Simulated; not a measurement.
Born–Oppenheimer molecular dynamics of AlH3OSi (6 atoms, charge 0, multiplicity 1). It goes on from the last frame of an earlier run, with new velocities.

The calculation used RKS CAM-B3LYP-D4/cc-pVDZ.

```
ensemble        : NVT, Nosé–Hoover chain
time step       : 0.25 fs
steps asked     : 150
set temperature : 300 K
thermostat      : time constant 100 fs, chain length 3 (defaults)
seed            : 376955
```

Frames 2.5 fs apart, positions in Å, forces in eV/Å.

Velocities at 7.5 fs (Å/ps):

```
O -1.51 -3.39 -0.83
Al -1.68 0.36 -0.75
Si 2.77 0.16 1.43
H 13.41 16.05 9.75
H -16.41 10.80 -15.38
H -5.54 12.86 -1.14
```

```xyz
6
Properties=species:S:1:pos:R:3:forces:R:3 time_fs=7.5 energy_less_start_eV=0.053 T=197
O -0.872 -0.713 -0.205 -0.01 -0.74 0.13
Al 0.777 -1.095 0.290 1.01 -1.28 0.31
Si -0.210 0.870 -0.127 -0.61 1.46 -0.43
H 1.734 -2.437 0.581 -0.79 0.82 -0.19
H -0.280 1.529 -1.489 0.16 -0.03 0.26
H -0.963 1.800 0.803 0.25 -0.22 -0.07
6
Properties=species:S:1:pos:R:3:forces:R:3 time_fs=10.0 energy_less_start_eV=0.055 T=195
O -0.876 -0.723 -0.207 0.13 -0.49 0.18
Al 0.773 -1.096 0.288 0.81 -0.98 0.26
Si -0.204 0.872 -0.124 -0.92 1.68 -0.86
H 1.745 -2.375 0.600 -0.60 0.49 -0.15
H -0.316 1.551 -1.514 0.25 -0.30 0.71
H -0.968 1.823 0.797 0.34 -0.39 -0.14
6
Properties=species:S:1:pos:R:3:forces:R:3 time_fs=12.5 energy_less_start_eV=0.027 T=248
O -0.879 -0.735 -0.208 0.29 -0.22 0.23
Al 0.772 -1.098 0.287 0.13 -0.10 0.04
Si -0.200 0.878 -0.123 -0.89 1.20 -0.92
H 1.722 -2.285 0.610 0.00 -0.34 0.03
H -0.337 1.558 -1.500 0.27 -0.28 0.56
H -0.954 1.825 0.784 0.20 -0.27 0.05
6
Properties=species:S:1:pos:R:3:forces:R:3 time_fs=15.0 energy_less_start_eV=0.068 T=169
O -0.881 -0.747 -0.208 0.41 0.06 0.25
Al 0.771 -1.101 0.286 -0.60 0.82 -0.21
Si -0.198 0.886 -0.124 -0.61 0.24 -0.56
H 1.699 -2.217 0.623 0.67 -1.17 0.27
H -0.342 1.549 -1.455 0.21 0.02 -0.13
H -0.929 1.812 0.775 -0.08 0.03 0.38
6
Properties=species:S:1:pos:R:3:forces:R:3 time_fs=17.5 energy_less_start_eV=0.078 T=149
O -0.882 -0.759 -0.207 0.45 0.34 0.23
Al 0.769 -1.102 0.285 -0.46 0.71 -0.16
Si -0.197 0.895 -0.126 -0.40 -0.60 0.03
H 1.712 -2.213 0.650 0.54 -1.00 0.22
H -0.335 1.542 -1.418 0.10 0.36 -0.83
H -0.908 1.799 0.788 -0.23 0.19 0.52
6
Properties=species:S:1:pos:R:3:forces:R:3 time_fs=20.0 energy_less_start_eV=0.026 T=250
O -0.880 -0.770 -0.206 0.39 0.60 0.17
Al 0.766 -1.102 0.283 0.37 -0.17 0.16
Si -0.197 0.902 -0.128 -0.50 -0.67 0.18
H 1.754 -2.264 0.689 -0.20 -0.10 -0.08
H -0.322 1.554 -1.426 0.04 0.32 -0.66
H -0.899 1.796 0.829 -0.10 0.02 0.23
6
Properties=species:S:1:pos:R:3:forces:R:3 time_fs=22.5 energy_less_start_eV=0.057 T=191
O -0.878 -0.779 -0.204 0.27 0.83 0.10
Al 0.763 -1.102 0.282 1.00 -0.81 0.42
Si -0.198 0.908 -0.129 -0.69 -0.30 -0.16
H 1.785 -2.324 0.724 -0.71 0.56 -0.31
H -0.305 1.584 -1.470 0.03 -0.05 0.17
H -0.895 1.794 0.883 0.10 -0.23 -0.23
6
Properties=species:S:1:pos:R:3:forces:R:3 time_fs=25.0 energy_less_start_eV=0.108 T=94
O -0.875 -0.784 -0.201 0.16 0.99 0.03
Al 0.763 -1.104 0.282 1.17 -0.92 0.50
Si -0.200 0.914 -0.131 -0.67 -0.20 -0.42
H 1.777 -2.353 0.740 -0.79 0.71 -0.38
H -0.288 1.612 -1.505 -0.02 -0.30 0.74
H -0.887 1.780 0.925 0.15 -0.28 -0.47
6
Properties=species:S:1:pos:R:3:forces:R:3 time_fs=27.5 energy_less_start_eV=0.060 T=187
O -0.870 -0.786 -0.199 0.07 1.07 -0.03
Al 0.765 -1.107 0.282 0.87 -0.48 0.36
Si -0.204 0.919 -0.134 -0.39 -0.61 -0.40
H 1.722 -2.341 0.736 -0.48 0.37 -0.25
H -0.272 1.623 -1.500 -0.09 -0.27 0.69
H -0.870 1.749 0.940 0.01 -0.09 -0.36
6
Properties=species:S:1:pos:R:3:forces:R:3 time_fs=30.0 energy_less_start_eV=0.029 T=247
O -0.866 -0.784 -0.196 0.02 1.08 -0.08
Al 0.769 -1.112 0.284 0.18 0.47 0.04
Si -0.208 0.922 -0.138 0.01 -1.38 -0.04
H 1.641 -2.310 0.717 0.17 -0.45 0.05
H -0.261 1.619 -1.456 -0.15 0.05 0.04
H -0.853 1.714 0.935 -0.23 0.24 0.00
6
Properties=species:S:1:pos:R:3:forces:R:3 time_fs=32.5 energy_less_start_eV=0.090 T=130
O -0.861 -0.778 -0.194 -0.02 1.04 -0.13
Al 0.774 -1.116 0.285 -0.36 1.26 -0.24
Si -0.213 0.923 -0.141 0.25 -1.97 0.54
H 1.569 -2.306 0.700 0.67 -1.17 0.30
H -0.259 1.619 -1.411 -0.18 0.42 -0.72
H -0.850 1.692 0.930 -0.36 0.42 0.25
6
Properties=species:S:1:pos:R:3:forces:R:3 time_fs=35.0 energy_less_start_eV=0.029 T=249
O -0.857 -0.767 -0.192 -0.09 0.93 -0.17
Al 0.778 -1.117 0.287 -0.12 0.88 -0.11
Si -0.217 0.919 -0.144 0.14 -1.64 0.69
H 1.533 -2.365 0.700 0.43 -0.78 0.17
H -0.268 1.642 -1.404 -0.15 0.34 -0.65
H -0.866 1.693 0.937 -0.21 0.27 0.07
```

Of the whole run (38 fs, mean temperature of the second half 205 K): The conserved energy stayed within 0.021 meV per atom of its start (net change -0.015 meV per atom), so the integration is sound. The mean temperature of the second half is 32 % below the set value. A run of 0.037 ps of so small a system gives no equilibrium averages.

Time of the run: 4.3 min on 1 thread of Arm Neoverse V1, on a shared host, peak memory 0.12 GiB.
